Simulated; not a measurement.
Input (CCSD(T)/aug-cc-pVDZ):

Input:
```yaml
crystal:
  periodic: [false, false, false]
  atoms:
    - {symbol: C, position_ang: [0.03618760, 0.60041534, 0.01001252]}
    - {symbol: N, position_ang: [0.01219895, -0.81758933, 0.09244576]}
    - {symbol: H, position_ang: [-0.95471660, 1.16629571, 0.01500298]}
    - {symbol: H, position_ang: [-0.48780604, -1.15122848, -0.74120501]}
    - {symbol: H, position_ang: [0.56688663, 1.01658913, 0.88942020]}
    - {symbol: H, position_ang: [0.57311778, 1.08897690, -0.87041363]}
basis:
  gaussian:
    orbitals: aug-cc-pVDZ
total_charge: -1
magnetization: {spin_polarized: false}
correlation: {method: ccsd_t, electrons: outside_noble_gas}
output: {forces: true}
```

End of the output:

```
cycle  13  -10.48183195 eV  change   -4.1e-7 eV  update   9.0e-6
cycle  14  -10.48182998 eV  change    2.0e-6 eV  update   6.0e-6
cycle  15  -10.48183122 eV  change   -1.2e-6 eV  update   3.2e-6
cycle  16  -10.48183259 eV  change   -1.4e-6 eV  update   2.3e-6
perturbative correction -0.38308670 eV, -0.0140781764 hartree
the calculation of the forces begins
mean field evaluation 32: about -2573.1235 eV, gradient 8.1e-7 eV
Total energy: -2583.98844256 eV, -94.9598237738 hartree
Atom 0 at     0.036188     0.600415     0.010013 Å, force    -0.011902     1.125350    -0.118808 eV/Å
Atom 1 at     0.012199    -0.817589     0.092446 Å, force     0.067888    -0.897003     0.195475 eV/Å
Atom 2 at    -0.954717     1.166296     0.015003 Å, force    -0.149962    -0.077398     0.016320 eV/Å
Atom 3 at    -0.487806    -1.151228    -0.741205 Å, force    -0.159368    -0.181933    -0.259111 eV/Å
Atom 4 at     0.566887     1.016589     0.889420 Å, force     0.170937     0.120141     0.284469 eV/Å
Atom 5 at     0.573118     1.088977    -0.870414 Å, force     0.082408    -0.089157    -0.118344 eV/Å
Dipole moment:    -0.101171     0.587939    -0.225917 e Å
```
